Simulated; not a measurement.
# Niobium, bcc: PBE0 and ωPBEh at the PBE geometry

What levels does a hybrid functional give here? Spin polarisation is left out. The cell comes from an earlier PBE relaxation. Exact exchange is dear, so the k-mesh is coarse.

Method: DFT, plane waves (420 eV) with PBE-made PAW files, scalar-relativistic; functionals as named at each step; ωPBEh is HSE06 as its authors compose it.

## (1) The starting structure

The structure is cubic, space group Im-3m (No. 229). The conventional cell has a = 3.310 Å, b = 3.310 Å, c = 3.310 Å, α = 90.00°, β = 90.00°, γ = 90.00°. Nb (site symmetry m-3m) has 8 Nb at 2.87 Å as nearest neighbours.

Coordinates:

```
Nb
1.0
    -1.65480    1.65480    1.65480
     1.65480   -1.65480    1.65480
     1.65480    1.65480   -1.65480
Nb
1
Direct
  0.00000 0.00000 0.00000
```

## (2) PBE0 on the coarse mesh

The run with PBE0.

File input.yaml:

```yaml
crystal:
  lattice:
    - [-1.6547957155, 1.6547957155, 1.6547957155]
    - [1.6547957155, -1.6547957155, 1.6547957155]
    - [1.6547957155, 1.6547957155, -1.6547957155]
  atoms:
    - { symbol: Nb, position: [0.0, 0.0, 0.0] }
hamiltonian:
  xc: pbe0
  pseudopotentials:
    kind: paw
    paw:
      Nb: "pseudopotentials/Nb.paw"
basis:
  ecutwfc: 420
  fft_grid_basis: typed
kpoints:
  mp_grid: { grid: [7, 7, 7], shift: [0, 0, 0] }
magnetization:
  spin_polarized: false
scf:
  occupations: { method: fermi_dirac, width: 0.1 }
```

Log, shortened:

```text
Warning: RAYON_NUM_THREADS=4 ignored (pool sized by the plan → 4); use --threads N
[...]
Pseudopotentials: kind: paw
Pseudopotential: Nb, paw, valence charge 13, recommended cutoff 420 eV (normal), <dir>
Functional definition: PBE0
[...]
Crystal: 1 atoms, lattice volume = 18.126 Å³
Basis set: ecut = 420 eV, 369 PW (Γ)
Bands: 11, of which v1, the nominal top of the filled ones, is band 7 counted from 1 (6 counted from 0)
Symmetry: 48 space group operations
Space group: Im-3m (ITA 229), of the structure as read, at distance tolerance 2.6e-5 Å
k-points: 20 of 343
[...]
SCF iter   1: F=—  HF=-4552.300412 eV  |F-HF|=—  |Δ(HF+E_count)|=         —  Δρ=5.12e-3  dr2=4.07e-3  ethr=1.77e-3  ⟨swp⟩=6.8  Hψ=880  notcnv=0
[...]
Frozen-core exchange: fock
[...]
hybrid outer 1: dexx = +1.754e-2 eV, tail = 2.18e-2 eV
Frozen-core exchange: fock
[...]
hybrid outer 2: dexx = +2.383e-3 eV, tail = 2.57e-3 eV, Δε = 2.62e-1 eV (about 1.35e-1 eV left of the loop's levels)
Frozen-core exchange: fock
[...]
SCF 4 stopped early in 5 iterations: F = -4553.833658 eV  dr2 = 1.72e-4
hybrid outer 3: dexx = +8.917e-3 eV, tail = inf eV, Δε = 2.19e-1 eV (about 6.83e-2 eV left of the loop's levels)
Frozen-core exchange: fock
[...]
hybrid outer 4: dexx = +5.246e-4 eV, tail = inf eV, Δε = 7.55e-2 eV (about 2.45e-2 eV left of the loop's levels)
Frozen-core exchange: fock
[...]
hybrid outer 5: dexx = +1.026e-9 eV, tail = 3.64e-10 eV, Δε = 2.37e-4 eV (about 9.39e-5 eV left of the loop's levels)
[...]
Frozen-core exchange: fock
[...]
SCF 9 stopped early in 9 iterations: F = -4553.834151 eV  dr2 = 1.50e-6
hybrid outer 1: dexx = +6.230e-3 eV, tail = 7.72e-6 eV
Frozen-core exchange: fock
[...]
SCF iter   2: F=-4553.834186 eV  HF=-4553.834186 eV  |F-HF|=9.80e-10  |Δ(HF+E_count)|=   4.22e-7  Δρ=6.17e-6  dr2=1.94e-8  ethr=6.18e-11  ⟨swp⟩=3.2  Hψ=433  notcnv=0
[...]
hybrid outer 2: dexx = +5.639e-7 eV, tail = 8.77e-8 eV, Δε = 6.51e-3 eV (about 2.73e-3 eV left of the loop's levels)
exact exchange: an outer loop of this run ended on a state whose frontier levels can be filled otherwise, and a further loop was made from that state with electrons moved between them. It converged no lower than the two loops' stops tell apart, in 11 SCF iterations, so its state is not used
hybrid SCF converged: 5 outer / 25 inner (+6 warm-up), last move |dexx| = 1.03e-9 eV, tail = 3.64e-10 eV
Stability not checked: this state was not tested for a lower state beside it, because the functional holds exact exchange (a hybrid, or Hartree-Fock), whose exchange loop this test does not read (fock_operator; see scf.lower_state_search)
Free energy (F): -4553.834186 eV
Frozen-core exchange: fock
[...]
E sigma→0 (E₀):  -4553.825179 eV
Entropy (-TS):   -0.018013 eV (-18.013 meV/atom)
Fermi energy:    17.343536 eV
[...]
--- Band table (eV; the first three rows and the last of 20) ---
  k-point 0: bands = ["-41.2076", "-15.0062", "-15.0062", "-15.0062", "10.1583", "18.6444", "18.6444", "18.6444", "21.9600"]
[...]
  guard bands above this table: 2 of the run's 11 bands. The solve was not asked for them (output.publish_guard_bands: true or output.eigenvalues: true publishes all)
```

Wall time 5.3 s (4 threads of an x86-64 CPU, shared host); peak memory 0.85 GiB.

## (3) ωPBEh, coarse mesh

The run with ωPBEh.

Changes to input.yaml since step 2:

```diff
@@ -8,3 +8,3 @@
 hamiltonian:
-  xc: pbe0
+  xc: wpbeh
   pseudopotentials:
```

Log, shortened:

```text
Warning: RAYON_NUM_THREADS=4 ignored (pool sized by the plan → 4); use --threads N
[...]
[... 2 set-up lines as earlier in the session ...]
Functional definition: wPBEh
[...]
Crystal: 1 atoms, lattice volume = 18.126 Å³
Basis set: ecut = 420 eV, 369 PW (Γ)
Bands: 11, of which v1, the nominal top of the filled ones, is band 7 counted from 1 (6 counted from 0)
[... 2 set-up lines as earlier in the session ...]
k-points: 20 of 343
[...]
SCF iter   1: F=—  HF=-4550.874817 eV  |F-HF|=—  |Δ(HF+E_count)|=         —  Δρ=6.53e-3  dr2=7.02e-3  ethr=1.77e-3  ⟨swp⟩=6.8  Hψ=880  notcnv=0
[...]
Frozen-core exchange: fock
[...]
SCF 2 stopped early in 6 iterations: F = -4552.825050 eV  dr2 = 4.35e-6
hybrid outer 1: dexx = +9.200e-3 eV, tail = 1.59e-5 eV
[...]
Frozen-core exchange: fock
[...]
hybrid outer 2: dexx = +1.554e-6 eV, tail = 3.36e-8 eV, Δε = 4.80e-3 eV (about 2.54e-4 eV left of the loop's levels)
hybrid SCF converged: 2 outer / 10 inner (+5 warm-up), last move |dexx| = 1.55e-6 eV, tail = 3.36e-8 eV
Stability not checked: this state was not tested for a lower state beside it, because the functional holds exact exchange (a hybrid, or Hartree-Fock), whose exchange loop this test does not read (fock_operator; see scf.lower_state_search)
Free energy (F): -4552.825019 eV
Frozen-core exchange: fock
[...]
E sigma→0 (E₀):  -4552.799618 eV
Entropy (-TS):   -0.050803 eV (-50.803 meV/atom)
Fermi energy:    17.460556 eV
[...]
--- Band table (eV; the first three rows and the last of 20) ---
  k-point 0: bands = ["-40.6902", "-14.4891", "-14.4891", "-14.4891", "10.6718", "18.2967", "18.2967", "18.2967", "21.6459"]
[...]
  guard bands above this table: 2 of the run's 11 bands. The solve was not asked for them (output.publish_guard_bands: true or output.eigenvalues: true publishes all)
```

Run time: 1.9 s. Hardware: 4 threads of an x86-64 CPU, shared host; peak memory 0.83 GiB.

## (4) The functionals compared

```
functional               gap on the mesh  Fermi energy (eV)  SCF cycles  exchange loops  CPU time
      PBE0  none (levels filled in part)             17.344          31               5      17 s
     ωPBEh  none (levels filled in part)             17.461          15               2     5.3 s
```

## (5) Summary of results

| quantity | value |
| --- | --- |
| PBE0: gap | none (levels filled in part) |
| PBE0: SCF cycles, exchange loops | 31, 5 |
| ωPBEh: gap | none (levels filled in part) |
| ωPBEh: SCF cycles, exchange loops | 15, 2 |

**Reading.** PBE0 leaves levels at the Fermi energy filled in part. ωPBEh gives no clean gap. PBE0 needed 5 outer loops of the exchange operator. Absolute energies differ from functional to functional, by eV per atom at times, and say nothing by themselves.
